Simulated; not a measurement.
Antifluorite Na2Se was calculated with PBEsol-D3(BJ) (plane waves, PAW).

Run with plane-wave cutoff 520 eV, 8×8×8 k mesh, Fermi–Dirac smearing 0.01 eV, scalar-relativistic PAW data made under PBE.

Properties against volume:

```tsv
V (Å³/atom)	P (GPa)	direct gap at Γ (eV)
22.904	2.06	2.350
23.391	1.30	2.286
23.878	0.61	2.224
24.366	0.00	2.166
24.853	-0.55	2.109
25.340	-1.05	2.056
25.828	-1.50	2.004
```

A straight line through the gaps at Γ against ln V gives a volume deformation potential dE_g(Γ)/d ln V of -2.9 eV: the gap at Γ widens under compression.

Note: the volume lies 7 % below that of the published cell.

Spin–orbit coupling is not included.
